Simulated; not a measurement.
The gradient vanishes at this geometry of PH3 (point group D3h).

```xyz
4

P      0.0000     0.0000     0.0000
H     -0.6902     0.0000     1.1955
H     -0.6902     0.0000    -1.1955
H      1.3804     0.0000     0.0000
```
Charge 0, spin multiplicity 1.

Q: Is this stationary point a minimum or a saddle point for frozen-core CCSD(T)/def2-TZVP, restricted as run? Give the evidence from the Hessian.

A: First-order saddle, 1115i cm⁻¹. Modes (cm⁻¹): 1115i, 1023, 1023, 2612, 2691, 2691. The lowest imaginary mode moves mainly H2, H3, H4. Stepping along it and relaxing lowers the energy by 34.4 kcal/mol: the bonds are kept, in a shape that is pyramidal, angles summing to 281° (that point against this one: sorted bond angles differing by up to 26°), and the point group is then C3v (minimum).
